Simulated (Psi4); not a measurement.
# CH5AlF− (SMILES F[CH2][AlH3-]) at TPSSh/6-311+G(d,p)

What is the energy change on altering one bond length of CH5AlF− at TPSSh/6-311+G**? 

Program for the calculation: Psi4 1.11.

2 further runs of the same task are left out: 1 that didn't finish, 1 set aside as unsound or not needed.

## Step 1: Starting point

The species is CH5AlF− (8 atoms), meant as a singlet with charge -1. SMILES: `F[CH2][AlH3-]`. Geometry: a GFN2-xTB relaxation, a rough one for these elements and not checked as a minimum.

Bond lengths: F1–C2 1.418 Å, C2–Al3 2.073 Å, C2–H4 1.108 Å, C2–H5 1.108 Å, Al3–H6 1.605 Å, Al3–H7 1.621 Å, Al3–H8 1.605 Å. Some angles: F1–C2–Al3 126.1°, F1–C2–H4 103.6°, F1–C2–H5 103.6°, Al3–C2–H4 108.5°, Al3–C2–H5 108.8°, C2–Al3–H6 111.6°, C2–Al3–H7 99.2°, C2–Al3–H8 111.4°, H4–C2–H5 104.2°, H6–Al3–H7 111.4°.

## Step 2: Energy and gradient at TPSSh/6-311+G(d,p)

The input, job.json:

```json
{
 "schema_name": "qcschema_input",
 "schema_version": 1,
 "molecule": {
  "schema_name": "qcschema_molecule",
  "schema_version": 2,
  "symbols": ["F", "C", "Al", "H", "H", "H", "H", "H"],
  "geometry": [-2.53032438, 2.5702165, -2.06781391, -1.09738286, 0.36560531, -1.55004785, 1.09195934, -0.27189379, 1.63621937, 0.11763545, 0.15926612, -3.24333695, -2.49511879, -1.18325201, -1.72770101, -0.59573616, -0.32265184, 4.15666048, 2.15855856, -3.05925873, 0.94765986, 3.35040883, 1.74194954, 1.84836002],
  "molecular_charge": -1,
  "molecular_multiplicity": 1,
  "fix_symmetry": "c1"
 },
 "driver": "gradient",
 "model": {
  "method": "tpssh",
  "basis": "6-311+G**"
 },
 "keywords": {
  "reference": "rks",
  "puream": true,
  "e_convergence": 1e-09,
  "d_convergence": 1e-08,
  "scf_type": "pk",
  "dft_radial_points": 99,
  "dft_spherical_points": 590
 }
}
```

Started as:

```
$ psi4 --qcschema job.json -n 1 --memory 1600MB
```

stdout:

```text
[...]
                   'protocols': {'error_correction': {'default_policy': True, 'policies': None},
                                 'native_files': 'none',
[...]
  Running in c1 symmetry.
[...]
  Nuclear repulsion =   97.087999622244212
[...]
  Multiplicity = 1
[...]
  Nalpha       = 17
  Nbeta        = 17
[...]
    Number of basis functions: 104
[...]
   @RKS iter   1:  -383.21089832470602   -5.25610e-01   6.63820e-03 DIIS/ADIIS
[...]
   @RKS iter  11:  -383.47180216721705   -1.04592e-11   5.32764e-09 DIIS
[...]
    Orbital Energies [Eh]
    ---------------------
    Doubly Occupied:
       1A    -55.648164     2A    -24.396137     3A     -9.972097
       4A     -3.826682     5A     -2.370546     6A     -2.370057
       7A     -2.369846     8A     -0.975732     9A     -0.469611
      10A     -0.276733    11A     -0.266303    12A     -0.238222
      13A     -0.181354    14A     -0.140717    15A     -0.082021
      16A     -0.079341    17A     -0.058406
[...]
  @RKS Final Energy:  -383.47180216721705
   => Energetics <=
    Nuclear Repulsion Energy =             97.0879996222442117
    One-Electron Energy =                -731.0645937451529335
    Two-Electron Energy =                 283.6167430631655861
    DFT Exchange-Correlation Energy =     -33.1119511074739066
    Empirical Dispersion Energy =           0.0000000000000000
    VV10 Nonlocal Energy =                  0.0000000000000000
    Total Energy =                       -383.4718021672170494
[...]
 Multipole Moments:
 ------------------------------------------------------------------------------------
     Multipole            Electronic (a.u.)      Nuclear  (a.u.)        Total (a.u.)
 ------------------------------------------------------------------------------------
 L = 1.  Multiply by 2.5417464519 to convert [e a0] to [Debye]
 Dipole X            :         -3.5893494            2.6763345           -0.9130150
 Dipole Y            :          3.8305643           -3.4928088            0.3377554
 Dipole Z            :         -2.7452586            1.4900016           -1.2552570
 Magnitude           :                                                    1.5885040
[...]
  -Total Gradient:
     Atom            X                  Y                   Z
    ------   -----------------  -----------------  -----------------
       1        0.007580995660    -0.018651500015    -0.003542627592
       2       -0.008021741337     0.021804894829     0.005823035727
       3        0.007006381521    -0.004609625257     0.008215786106
       4       -0.000575258758     0.001001683254    -0.002221190368
       5       -0.002035742315     0.000314496495    -0.001367389673
       6        0.003754127171     0.000256725508    -0.006586176948
       7       -0.001903636582     0.004788263796     0.000739214908
       8       -0.005823073544    -0.004876073306    -0.001069389089
[...]
```

The result, in JSON:

```text
{
 "driver": "gradient",
 "model": {
  "method": "tpssh",
  "basis": "6-311+G**"
 },
 "success": true,
 "return_result": [0.0075809956599330874, -0.01865150001516694, -0.0035426275923037334, -0.008021741337215088, 0.021804894829291502, 0.005823035726597758, 0.007006381520968793, -0.004609625256744677, 0.00821578610618076, -0.0005752587584147567, 0.001001683253920277, -0.002221190367895892, -0.002035742315333988, 0.00031449649518444645, -0.00136738967305286, 0.003754127170830651, 0.0002567255078042567, -0.006586176947989936, -0.0019036365824301564, 0.004788263796056388, 0.0007392149082684103, -0.005823073543691423, -0.004876073305713505, -0.0010693890893943752],
 "properties": {
  "calcinfo_nbasis": 104,
  "calcinfo_nmo": 104,
  "calcinfo_nalpha": 17,
  "calcinfo_nbeta": 17,
  "calcinfo_natom": 8,
  "nuclear_repulsion_energy": 97.08799962224421,
  "return_energy": -383.47180216721705,
  "return_gradient": [0.0075809956599330874, -0.01865150001516694, -0.0035426275923037334, -0.008021741337215088, 0.021804894829291502, 0.005823035726597758, 0.007006381520968793, -0.004609625256744677, 0.00821578610618076, -0.0005752587584147567, 0.001001683253920277, -0.002221190367895892, -0.002035742315333988, 0.00031449649518444645, -0.00136738967305286, 0.003754127170830651, 0.0002567255078042567, -0.006586176947989936, -0.0019036365824301564, 0.004788263796056388, 0.0007392149082684103, -0.005823073543691423, -0.004876073305713505, -0.0010693890893943752],
  "scf_one_electron_energy": -731.0645937451529,
  "scf_two_electron_energy": 283.6167430631656,
  "scf_xc_energy": -33.11195110747391,
  "scf_dipole_moment": [-0.9130149530219542, 0.33775542265018466, -1.255256977955964],
  "scf_total_energy": -383.47180216721705,
  "scf_total_gradient": [0.0075809956599330874, -0.01865150001516694, -0.0035426275923037334, -0.008021741337215088, 0.021804894829291502, 0.005823035726597758, 0.007006381520968793, -0.004609625256744677, 0.00821578610618076, -0.0005752587584147567, 0.001001683253920277, -0.002221190367895892, -0.002035742315333988, 0.00031449649518444645, -0.00136738967305286, 0.003754127170830651, 0.0002567255078042567, -0.006586176947989936, -0.0019036365824301564, 0.004788263796056388, 0.0007392149082684103, -0.005823073543691423, -0.004876073305713505, -0.0010693890893943752],
  "scf_iterations": 11
 }
}
```

Run time: 79 s. Hardware: 1 thread of Intel Xeon Platinum 8259CL at 2.50GHz (Skylake/Cascade Lake), shared host; peak memory 0.71 GiB.

## Step 3: The distorted shape: a single-point energy at TPSSh/6-311+G(d,p)

The input, run.py:

```python
import psi4

psi4.set_memory('1600 MB')
psi4.set_num_threads(1)
psi4.set_output_file('output.dat', False)

m = psi4.geometry("""
-1 1
F     -2.74521837     2.90083543    -2.14546276
C     -1.09738286     0.36560531    -1.55004785
Al     1.09195934    -0.27189379     1.63621937
H      0.11763545     0.15926612    -3.24333695
H     -2.49511879    -1.18325201    -1.72770101
H     -0.59573616    -0.32265184     4.15666048
H      2.15855856    -3.05925873     0.94765986
H      3.35040883     1.74194954     1.84836002
units au
symmetry c1
""")

psi4.set_options({
    'puream': True,
    'e_convergence': 1e-09,
    'd_convergence': 1e-08,
    'scf_type': 'pk',
    'dft_radial_points': 99,
    'dft_spherical_points': 590,
})

e, wfn = psi4.energy("tpssh/6-311+G**", return_wfn=True)
psi4.oeprop(wfn, "MAYER_INDICES", "MULLIKEN_CHARGES", "WIBERG_LOWDIN_INDICES", title="TPSSH")
print(f'tpssh/6-311+G** energy: {e:.10f} Eh')
```

Started as:

```
$ python run.py
```

output.dat:

```text
[...]
  Running in c1 symmetry.
[...]
  Nuclear repulsion =   92.829683706252908
[...]
  Multiplicity = 1
[...]
  Nalpha       = 17
  Nbeta        = 17
[...]
    Number of basis functions: 104
[...]
   @RKS iter   1:  -383.21164727936008   -7.06919e-01   6.40613e-03 DIIS/ADIIS
[...]
   @RKS iter  11:  -383.46212852560518   -6.70752e-12   4.66675e-09 DIIS
[...]
    Orbital Energies [Eh]
    ---------------------
    Doubly Occupied:
       1A    -55.657951     2A    -24.379060     3A     -9.989167
       4A     -3.836228     5A     -2.380330     6A     -2.379559
       7A     -2.379218     8A     -0.916713     9A     -0.476423
      10A     -0.240632    11A     -0.237631    12A     -0.216620
      13A     -0.173546    14A     -0.147802    15A     -0.090171
      16A     -0.084777    17A     -0.078727
[...]
  @RKS Final Energy:  -383.46212852560518
   => Energetics <=
    Nuclear Repulsion Energy =             92.8296837062529079
    One-Electron Energy =                -722.6878986786011865
    Two-Electron Energy =                 279.4412685331045054
    DFT Exchange-Correlation Energy =     -33.0451820863614358
    Empirical Dispersion Energy =           0.0000000000000000
    VV10 Nonlocal Energy =                  0.0000000000000000
    Total Energy =                       -383.4621285256051806
[...]
 Multipole Moments:
 ------------------------------------------------------------------------------------
     Multipole            Electronic (a.u.)      Nuclear  (a.u.)        Total (a.u.)
 ------------------------------------------------------------------------------------
 L = 1.  Multiply by 2.5417464519 to convert [e a0] to [Debye]
 Dipole X            :         -3.5569158            2.8801686           -0.6767472
 Dipole Y            :          3.8332375           -3.8064120            0.0268255
 Dipole Z            :         -2.6883214            1.5636542           -1.1246672
 Magnitude           :                                                    1.3128529
[...]
  Mulliken Charges: (a.u.)
   Center  Symbol    Alpha    Beta     Spin     Total
       1     F     4.67257  4.67257  0.00000 -0.34515
       2     C     3.23115  3.23115  0.00000 -0.46230
       3    AL     6.23177  6.23177  0.00000  0.53647
       4     H     0.43633  0.43633  0.00000  0.12734
       5     H     0.43648  0.43648  0.00000  0.12703
       6     H     0.66221  0.66221  0.00000 -0.32443
       7     H     0.66742  0.66742  0.00000 -0.33485
       8     H     0.66206  0.66206  0.00000 -0.32412
   Total alpha = 17.00000, Total beta = 17.00000, Total charge = -1.00000
[...]
```

On the terminal:

```text
Memory set to   1.490 GiB by Python driver.
  Threads set to 1 by Python driver.
tpssh/6-311+G** energy: -383.4621285256 Eh
```

It took 66 s on 1 thread of Intel Xeon Platinum 8259CL at 2.50GHz (Skylake/Cascade Lake), shared host; peak memory 0.7 GiB.

## Step 4: Outcome

At TPSSh/6-311+G**:

```
                                                              quantity          value
                                             first shape: total energy  -383.47180 Eh
                                              first shape: HOMO energy       -1.59 eV
                                              first shape: LUMO energy        3.68 eV
    first shape: HOMO–LUMO gap (to an unbound level, set by the basis)        5.27 eV
                                 first shape: largest force on an atom     1.232 eV/Å
                                         distorted shape: total energy  -383.46213 Eh
                                          distorted shape: HOMO energy       -2.14 eV
                                          distorted shape: LUMO energy        3.61 eV
distorted shape: HOMO–LUMO gap (to an unbound level, set by the basis)        5.76 eV
     energy change with the F1–C2 bond stretched from 1.418 to 1.631 Å       0.263 eV
```

In words: With the F1–C2 bond stretched from 1.418 to 1.631 Å the energy rises by 0.26 eV (6.1 kcal/mol). The first shape isn't relaxed at this level, so the change isn't measured from a minimum. The largest force (first shape) is 1.23 eV/Å: the shape isn't a stationary point for this species at this level. Mulliken charges (distorted shape) run from -0.46 on C2 to +0.54 on Al3; in a basis this large or diffuse they mean little.
